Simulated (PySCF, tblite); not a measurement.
Q: Write Cartesian coordinates for `CC#CP1C=C1` as optimised with GFN2-xTB.

A: 
```xyz
11
C5H5P angstrom
C     -2.5644    0.0262   -0.1336
C     -1.1777   -0.2959    0.1210
C     -0.0078   -0.5262    0.3034
P      1.6562   -1.0223    0.6820
C      2.5552   -0.2243   -0.7127
C      2.5486    0.5513    0.3397
H     -3.1105    0.0845    0.8083
H     -3.0170   -0.7453   -0.7572
H     -2.6395    0.9854   -0.6468
H      2.8886   -0.3199   -1.7222
H      2.8736    1.4892    0.7321
```

Any rigid rotation of these coordinates is as good. Atoms count from 1 in this order. P4 (phosphine phosphorus) is pyramidal (angles 100.1°, 100.1° and 41.6°, sum 241.8°, 1.11 Å off the plane of its three neighbours). The 3-membered ring P4–C5–C6 has internal angles of 41.6° to 69.2°. The 3 C–P bonds span 1.777 Å (C3–P4, drawn single) to 1.841 Å (P4–C5, drawn single), a spread of 0.064 Å. The 3 C–C bonds span 1.206 Å (C2≡C3, drawn triple) to 1.446 Å (C1–C2, drawn single), a spread of 0.240 Å.

Bonds between heavy atoms (Å): C1–C2 1.446, C2≡C3 1.206, C3–P4 1.777, P4–C5 1.841, C5=C6 1.307, P4–C6 1.841.

The geometry is computed with GFN2-xTB (gas phase).

Point group: near Cs, missed by 0.27 Å at most; the miss may be what the optimiser left on a soft mode. Its GFN2-xTB frequencies are all real (lowest 42 cm⁻¹).

Run time: one of the runs behind this, the PBE0/pcSseg-1 NMR shielding run (11 atoms in its input), needed 18 s on one thread (processor not recorded).
